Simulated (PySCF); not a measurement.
**4-aminopyrazole: runs on many settings**

Aim: see how 4-aminopyrazole (`Nc1cn[nH]c1`) answers to the choice of functional, basis, grid and SCF options, and what happens with inputs that are wrong on purpose.

Computed with PySCF 2.14.0, with density-fitted response routines of our own, on a single molecule in the gas phase. Atoms count from 0, in the outputs and in this text.

## 1. The molecule as given

11 atoms, charge 0, multiplicity 1; geometry from: GFN2-xTB.

Bonds of the start (Å): N0–C1 1.39, C1–C2 1.41, C2–N3 1.32, N3–N4 1.32, N4–C5 1.36, C5–C1 1.38, N0–H6 1.01, N0–H7 1.01, C2–H8 1.07, N4–H9 1.01, C5–H10 1.07.

## 2. Excited states and response: BHandHLYP/def2-SVPD

What the job is given:

```
{"job": {"kind": "uv", "xc": "BHandHLYP", "basis": "def2-SVPD", "nstates": 6, "ntriplets": 2, "tda": false}, "charge": 0, "multiplicity": 1}
N     -1.824248    -0.341847     0.162234
C     -0.473016    -0.032154     0.055478
C      0.115799     1.247130     0.117979
N      1.431880     1.167932     0.069882
N      1.714294    -0.123022    -0.023362
C      0.599630    -0.896358    -0.036689
H     -2.073071    -1.228737    -0.251292
H     -2.430624     0.404345    -0.145153
H     -0.372064     2.197890     0.194452
H      2.672528    -0.428680    -0.065873
H      0.644316    -1.963829    -0.103618
```

With the program's defaults for keys left out, this is: TDDFT BHandHLYP/def2-SVPD, vertical, gas phase, core orbitals frozen in the response.

On the command line:

```console
OMP_NUM_THREADS=1 python probes_run.py task.json out
```

This one command runs all jobs of the session in turn.

Output:

```text
coarse grid: 9544 points
cycle   1  E = -281.1236134743  dE =  1.409e+00  |g| = 3.732e-01  |ddm| = 5.655e+00
cycle   2  E = -281.1365520569  dE = -1.294e-02  |g| = 3.537e-01  |ddm| = 1.791e+00
cycle   3  E = -281.1623993940  dE = -2.585e-02  |g| = 8.139e-02  |ddm| = 8.433e-01
cycle   4  E = -281.1638518373  dE = -1.452e-03  |g| = 2.732e-02  |ddm| = 1.729e-01
cycle   5  E = -281.1640253855  dE = -1.735e-04  |g| = 5.625e-03  |ddm| = 7.871e-02
cycle   6  E = -281.1640348716  dE = -9.486e-06  |g| = 2.175e-03  |ddm| = 1.414e-02
final grid: 93464 points
cycle   7  E = -281.1905116036  dE = -1.479e-05  |g| = 3.183e-03  |ddm| = 8.009e-02
cycle   8  E = -281.1905111236  dE =  4.800e-07  |g| = 3.744e-03  |ddm| = 1.333e-02
cycle   9  E = -281.1905142011  dE = -3.078e-06  |g| = 3.667e-04  |ddm| = 7.408e-03
cycle  10  E = -281.1905142335  dE = -3.239e-08  |g| = 2.406e-04  |ddm| = 1.123e-03
cycle  11  E = -281.1905142483  dE = -1.486e-08  |g| = 5.226e-05  |ddm| = 7.767e-04
cycle  12  E = -281.1905142493  dE = -9.853e-10  |g| = 2.209e-05  |ddm| = 1.516e-04
converged SCF energy = -281.1905142493

Static polarisability (au): isotropic 54.521, principal 36.312 59.776 67.474

Singlet excitations
state   eV       nm        f      main configurations
  1   5.4993    225.5   0.00207   H->L 0.91
  2   5.8801    210.9   0.09029   H->L+1 0.96
  3   6.0819    203.9   0.00209   H->L+2 0.91
  4   6.6804    185.6   0.00537   H->L+3 0.90
  5   6.9795    177.6   0.00505   H-1->L+1 0.45, H->L+5 0.40, H->L+4 0.09
  6   7.0480    175.9   0.00584   H-2->L+1 0.90

Triplet excitations (Tamm-Dancoff, eV): 4.1159 4.8763
```

It took 10 s on 1 thread of Intel Xeon 6975P-C, shared host; peak memory 0.68 GiB.

Frontier orbitals and where they lie:

```csv
orbital,eV,atoms
HOMO−3,-10.98,"N0 48 %, C1 21 %, N4 10 %"
HOMO−2,-9.72,"N3 64 %, C2 12 %, N4 10 %"
HOMO−1,-8.28,"C2 27 %, N3 26 %, N4 21 %"
HOMO,-6.83,"N0 26 %, C1 20 %, C5 18 %"
LUMO,1.23,"C5 18 %, H6 18 %, N0 14 %"
LUMO+1,1.57,"N3 25 %, C5 17 %, N4 17 %"
LUMO+2,1.58,"H9 32 %, H10 16 %, C5 15 %"
```

With each of the 6 states as a Gaussian band of 0.4 eV half-width at 1/e, the curve within the window shown has maxima at 211 nm (ε 3,800), 180 nm (ε 570) L/(mol cm). Beyond the last state computed it falls off for lack of states. The curve at chosen wavelengths:

nm, ε (L/mol/cm) and a bar:
```
      169        236 ##
      172        375 ###
      176        525 ####
      179        569 ####
      182        556 ####
      186        511 ####
      189        536 ####
      193        783 ######
      196       1192 ##########
      199       1786 ##############
      203       2709 ######################
      206       3311 ###########################
      209       3682 ##############################
      213       3696 ##############################
      216       3374 ###########################
      219       2862 #######################
      223       2075 #################
      226       1523 ############
      229       1063 #########
      233        614 #####
      236        389 ###
      240        202 #
      243        120 #
      246         70 
      250         34 
      253         19
```

Ground-state properties from the same run:

```csv
property,computed
dipole moment (D),2.69
polarisability (Å³),8.08
HOMO–LUMO gap (eV),8.06
−ε(HOMO) (eV),6.83
```

## 3. Shielding tensors: PBE0/pcSseg-1

What the job is given:

```
{"job": {"kind": "nmr", "xc": "PBE0", "basis": "pcSseg-1", "pop": false, "scf": {"max_cycle": 50}}, "charge": 0, "multiplicity": 1}
N     -3.447829    -0.646091     0.306622
C     -0.894000    -0.060771     0.104853
C      0.218860     2.357076     0.222980
N      2.706253     2.207391     0.132077
N      3.240016    -0.232512    -0.044154
C      1.133301    -1.694117    -0.069342
H     -3.918104    -2.322313    -0.474942
H     -4.593879     0.764212    -0.274339
H     -0.703201     4.154012     0.367514
H      5.051078    -0.810205    -0.124500
H      1.217757    -3.711637    -0.195838
```

Method: GIAO PBE0/pcSseg-1 NMR shielding, non-relativistic, gas phase.

Output:

```text
final grid: 93464 points
cycle   1  E = -278.3272159289  dE = -2.811e-01  |g| = 1.377e+00  |ddm| = 2.443e+00
cycle   2  E = -258.6427065421  dE =  1.968e+01  |g| = 5.986e+00  |ddm| = 4.391e+00
cycle   3  E = -270.4132687160  dE = -1.177e+01  |g| = 4.126e+00  |ddm| = 2.846e+00
cycle   4  E = -274.6158681539  dE = -4.203e+00  |g| = 3.575e+00  |ddm| = 2.812e+00
cycle   5  E = -274.5317993029  dE =  8.407e-02  |g| = 3.502e+00  |ddm| = 2.448e+00
cycle   6  E = -273.6776547082  dE =  8.541e-01  |g| = 3.823e+00  |ddm| = 9.972e-01
cycle   7  E = -273.3486723562  dE =  3.290e-01  |g| = 3.876e+00  |ddm| = 1.862e-01
cycle   8  E = -274.1364053925  dE = -7.877e-01  |g| = 3.616e+00  |ddm| = 3.787e-01
cycle   9  E = -274.1780497794  dE = -4.164e-02  |g| = 3.607e+00  |ddm| = 1.713e-02
cycle  10  E = -265.2952070125  dE =  8.883e+00  |g| = 4.705e+00  |ddm| = 4.202e+00
[... 30 cycles left out ...]
cycle  41  E = -279.3074830734  dE = -2.862e-05  |g| = 1.645e-03  |ddm| = 2.907e-02
cycle  42  E = -279.3074832842  dE = -2.109e-07  |g| = 1.686e-03  |ddm| = 2.334e-03
cycle  43  E = -279.3074938739  dE = -1.059e-05  |g| = 1.529e-03  |ddm| = 1.250e-02
cycle  44  E = -279.3075127014  dE = -1.883e-05  |g| = 9.656e-04  |ddm| = 2.614e-02
cycle  45  E = -279.3075164170  dE = -3.716e-06  |g| = 8.767e-04  |ddm| = 5.276e-03
cycle  46  E = -279.3075247986  dE = -8.382e-06  |g| = 8.559e-04  |ddm| = 1.254e-02
cycle  47  E = -279.3075315563  dE = -6.758e-06  |g| = 1.000e-03  |ddm| = 1.089e-02
cycle  48  E = -279.3075526517  dE = -2.110e-05  |g| = 1.776e-03  |ddm| = 3.747e-02
cycle  49  E = -279.3075716739  dE = -1.902e-05  |g| = 2.362e-03  |ddm| = 4.277e-02
cycle  50  E = -279.3075789093  dE = -7.235e-06  |g| = 1.399e-03  |ddm| = 1.615e-02
SCF not converged, last energy = -279.3075789093
```

It took 8.5 s on 1 thread of Intel Xeon 6975P-C, shared host; peak memory 0.51 GiB.

Why it failed: All coordinates were scaled by 1.89, as when Å and bohr are mixed up; on that geometry the gradient is still 1.4e-03 after 50 cycles. Cure: restore the coordinates. Numbers printed on the way are no properties of the molecule.

## 4. Shielding tensors: PW91/pcSseg-1

What the job is given:

```
{"job": {"kind": "nmr", "xc": "PW91", "basis": "pcSseg-1", "pop": false, "grid": 0, "scf": {"max_cycle": 62}}, "charge": 0, "multiplicity": 1}
N     -1.824248    -0.341847     0.162234
C     -0.473016    -0.032154     0.055478
C      0.115799     1.247130     0.117979
N      1.431880     1.167932     0.069882
N      1.714294    -0.123022    -0.023362
C      0.599630    -0.896358    -0.036689
H     -2.073071    -1.228737    -0.251292
H     -2.430624     0.404345    -0.145153
H     -0.372064     2.197890     0.194452
H      2.672528    -0.428680    -0.065873
H      0.644316    -1.963829    -0.103618
```

Method: GIAO PW91/pcSseg-1 NMR shielding, non-relativistic, gas phase.

Output:

```text
final grid: 9544 points
cycle   1  E = -281.3151904189  dE =  1.053e+00  |g| = 5.301e-01  |ddm| = 3.246e+00
cycle   2  E = -281.1887534583  dE =  1.264e-01  |g| = 8.991e-01  |ddm| = 1.460e+00
cycle   3  E = -281.3698882283  dE = -1.811e-01  |g| = 2.574e-01  |ddm| = 1.020e+00
cycle   4  E = -281.3858929066  dE = -1.600e-02  |g| = 5.262e-02  |ddm| = 2.671e-01
cycle   5  E = -281.3864697442  dE = -5.768e-04  |g| = 1.838e-02  |ddm| = 6.728e-02
cycle   6  E = -281.3865333887  dE = -6.364e-05  |g| = 7.930e-03  |ddm| = 2.293e-02
cycle   7  E = -281.3865449560  dE = -1.157e-05  |g| = 3.588e-03  |ddm| = 8.919e-03
cycle   8  E = -281.3865479083  dE = -2.952e-06  |g| = 4.728e-04  |ddm| = 3.327e-03
cycle   9  E = -281.3865479431  dE = -3.475e-08  |g| = 2.722e-04  |ddm| = 5.479e-04
cycle  10  E = -281.3865479596  dE = -1.655e-08  |g| = 2.981e-05  |ddm| = 2.108e-04
cycle  11  E = -281.3865479598  dE = -1.231e-10  |g| = 1.686e-05  |ddm| = 3.901e-05
converged SCF energy = -281.3865479598

GIAO shielding tensors (ppm)
atom      isotropic    diamagn.    paramagn.     s11        s22        s33       span
  0 N      211.802     314.691    -102.889    188.231    191.856    255.318     67.086
  1 C       44.694     254.704    -210.010    -10.601     19.061    125.622    136.223
  2 C       54.360     248.545    -194.185    -19.528     60.919    121.689    141.217
  3 N      -69.604     324.534    -394.137   -304.017    -79.238    174.444    478.461
  4 N       53.498     325.058    -271.560    -51.037     93.599    117.933    168.970
  5 C       71.569     250.338    -178.769     11.842     69.036    133.828    121.986
  6 H       28.859      31.064      -2.205     21.347     28.118     37.113     15.766
  7 H       28.905      30.905      -2.001     21.914     27.932     36.868     14.953
  8 H       24.648      30.610      -5.963     22.687     24.129     27.127      4.439
  9 H       22.941      31.554      -8.613     17.785     23.552     27.486      9.701
 10 H       24.897      31.867      -6.970     23.055     24.954     26.683      3.628
```

Run time: 5 s. Hardware: 1 thread of Intel Xeon 6975P-C, shared host; peak memory 0.61 GiB.

It converged, yet the result is unsound: grid level 0 is too coarse.

(Continued in part 2 of 2.)
